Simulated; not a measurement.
PBE against FCI for [hydrogen fluoride]+. Each level is taken at its own relaxed geometries (where no basis is named, cc-pVDZ; correlated levels with the program's default frozen cores; DFT functionals carry a dispersion term only where D3 is named).

The structure compared is the lowest at FCI among those that both levels reach and that pass the checks made (modes over 15 cm⁻¹, clear bonding, no singlet with degenerate open orbitals and, where defined, T1 under 0.022 for singlets or 0.03 for open shells and <S²> within 0.1 of the pure value). Its geometry at FCI:

```xyz
2

F      0.5035    -0.0050    -0.0182
H     -0.5035     0.0050     0.0182
```
Charge +1, spin multiplicity 2.

```json
[
 {"quantity": "mean F–H bond of the doublet (Å)", "HF": "0.988", "PBE": "1.033", "r2SCAN": "1.019", "MP2": "1.006", "CCSD(T)": "1.007", "FCI": "1.008", "PBE − FCI": "+0.026"},
 {"quantity": "highest mode of the doublet (cm⁻¹)", "HF": "3255", "PBE": "2833", "r2SCAN": "2955", "MP2": "3113", "CCSD(T)": "3101", "FCI": "3098", "PBE − FCI": "-265"}
]
```

Open shells are unrestricted. FCI started from a stationary point reached with frozen-core CCSD(T)/cc-pVDZ. Multiplicity 4 is left out (unconverged or unlike at the two levels, or too high above the lowest end found). The multiplicity alone is fixed; the levels may sit in different spatial states. 

Full CI is exact within this basis and frozen core, and small bases are far from the limit. Differences are taken before rounding.
Like structures have the same bonds, angles within 12° and torsions within 30°; open shells and d-metal species must also agree within 0.045 Å and 12 % in the top mode, and such a diatomic may not be both longer by over 0.015 Å and stiffer by over 3 % at one level, to screen out the grossest mismatches of electronic state.
FCI: Full CI is exact only within this basis and frozen core, and gives the lowest state of the symmetry of its starting determinant.
Bonds are judged by distance (1.2 times the sum of covalent radii, 1.32 for bridging hydrogen, 1.5 where pieces are held stiffly; atoms across a flat four-ring of two O, N, S or halogen bridges, and doubly bridged s-block atoms, are not joined).
